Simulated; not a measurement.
C$_{4}$H$_{7}$N, SMILES `C=C=C(C)N`. Total charge 0; spin multiplicity 1.

Cartesian coordinates in Å:
```
C -0.280 0.830 -2.119
C -0.068 0.427 -0.899
C 0.088 0.041 0.343
C -0.435 -1.274 0.833
N 0.682 0.838 1.335
H 0.409 0.596 -2.928
H -1.156 1.418 -2.384
H 0.380 -1.888 1.231
H -0.918 -1.826 0.030
H -1.155 -1.114 1.642
H 1.170 1.640 0.963
H 1.284 0.311 1.952
```

Q: Give the diagnostics of a CCSD(T)/def2-TZVPP run (frozen core, the Gaussian-basis code of the program). (Best estimate.)

A: Computed: T1 = 0.0115, largest single amplitude 0.014, largest double 0.061, (T) share of the correlation energy 4.4 %, 10 CCSD cycles. The RHF solution is stable towards an unrestricted one. T1 lies under the customary mark of 0.02 for closed shells.
